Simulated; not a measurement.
Input for the program: U-CCSD(T)/cc-pVDZ on C2H6 (SMILES CC), a point of a bond scan (R = 0.983 Å).

Input:
```yaml
crystal:
  periodic: [false, false, false]
  atoms:
    - {symbol: C, position_ang: [-0.75865626, 0.08123672, -0.01306026]}
    - {symbol: C, position_ang: [0.75865626, -0.08123672, 0.01306026]}
    - {symbol: H, position_ang: [-1.17269764, -0.53275513, -0.65900386]}
    - {symbol: H, position_ang: [-1.04441455, 1.09685832, -0.29417772]}
    - {symbol: H, position_ang: [-1.19697452, -0.12537619, 0.96538764]}
    - {symbol: H, position_ang: [1.04441455, -1.09685832, 0.29417772]}
    - {symbol: H, position_ang: [1.21870224, 0.60097645, 0.73077537]}
    - {symbol: H, position_ang: [1.19697452, 0.12537619, -0.96538764]}
basis:
  gaussian:
    orbitals: cc-pVDZ
correlation: {method: ccsd_t, electrons: outside_noble_gas}
scf: {omitted_lower_state_checks: [cluster_reference]}
magnetization: {spin_polarized: true, initial_magnetization: 0}
```

The head of its log:

```
WARN dft: RAYON_NUM_THREADS=1 ignored (pool sized by the plan → 1); use --threads N
Functional definition: HF
these checks for a lower state are left out or cut short: cluster_reference
integrals: 0.04 GiB planned
518 factors; integrals over basis functions are off by at most 1.1e-3 eV
mean field: 0.11 GiB planned
mean field evaluation 1: about -2154.2417 eV, gradient 1.7e1 eV
mean field evaluation 2: about -2154.3194 eV, gradient 1.7e1 eV
mean field evaluation 4: about -2155.8069 eV, gradient 1.5e0 eV
mean field evaluation 8: about -2155.8231 eV, gradient 1.4e-4 eV
mean field -2155.82311285 eV, -79.2250381279 hartree, gradient 2.0e-6 eV, S^2 0.000000; 0 other end points of the search recorded, 0 dependent functions left out
2 core orbitals not correlated
reference -2155.82311285 eV, -79.2250381279 hartree; 7, 7 occupied and 49, 49 virtual orbitals, 518 factors
```

**Question.** What total energy does the run end on?

**Answer.** -79.5704 hartree (reference determinant -79.2250, T1 diagnostic 0.006).
